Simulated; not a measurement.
`NC(O)(O)F` + HCl → `OC(O)(F)Cl` + NH₃  (substitution at a C–N bond)

Computed with an electronic-structure code on PBE0-D4/def2-TZVP structures; ΔE is electronic, products minus reactants. CCSD(T)/CBS adds triple-zeta CCSD(T) − MP2 to the extrapolated MP2 energy (def2 sets, frozen cores). This one scheme is used for every species. Functionals use def2-TZVPP. B3LYP here is the variant with VWN-RPA as its local correlation; programs differ in this. Each species was taken in one conformer, which may not be the lowest.

```tsv
level	ΔE (kcal/mol)	difference from CCSD(T)/CBS
revPBE-D4	9.1	-2.2
r2SCAN-D4	10.4	-0.9
PBE0-D4	11.0	-0.3
BHLYP-D4	12.6	1.3
CAM-B3LYP-D4	12.3	1.0
B2PLYP	11.3	0.0
PBE-QIDH	12.1	0.8
BLYP	9.3	-2.0
B3LYP	10.9	-0.4
RPA@PBE/def2-TZVPP	12.2	0.9
CCSD/def2-SVP	16.9	5.6
HF/def2-TZVPP	14.7	3.4
CCSD(T)/def2-TZVPP	12.4	1.1
HF/def2-QZVPP	14.5	3.2
MP2/def2-QZVPP	10.9	-0.4
HF/CBS(def2)	14.5	3.2
CCSD(T)/CBS	11.3	0
```

Problem. What do rigid-rotor, harmonic-oscillator terms from PBE0-D4/def2-TZVP frequencies (298.15 K, 1 bar) make of the CCSD(T)/CBS value? (Best estimate.)

Solution. Computed: ΔZPE = +0.4 kcal/mol, ΔH = +11.9 kcal/mol, ΔS = 10 J/(mol·K), ΔG = +11.2 kcal/mol.

Largest T1 diagnostic among the species: 0.011.

From BLYP to BHLYP (50 % exact exchange), in def2-TZVPP and without D4, ΔE moves by +3.6 kcal/mol. At CCSD(T), def2-SVP lies +4.9 kcal/mol from the extrapolated value and def2-TZVPP +1.1 kcal/mol.

CCSD(T)/CBS has its own doubt, a few kJ/mol and more with outer-core shells, so smaller differences from it don't rank the levels.

Wall-clock times of runs on species here (2 to 9 atoms): revPBE-D4/def2-TZVPP single point (4 runs), 0.2 to 2.3 s each; BHLYP-D4/def2-TZVPP single point (4 runs), 0.25 to 3.6 s each; CCSD(T)/def2-QZVPP single point (2 runs), 0.95 to 10 s each; PBE0-D4/def2-TZVP vibrational analysis (4 runs), 1.5 s to 1.9 min each. They ran on 2 threads of various AMD EPYC and Arm Neoverse processors (where recorded). Some hosts were shared, and the program was a development build.
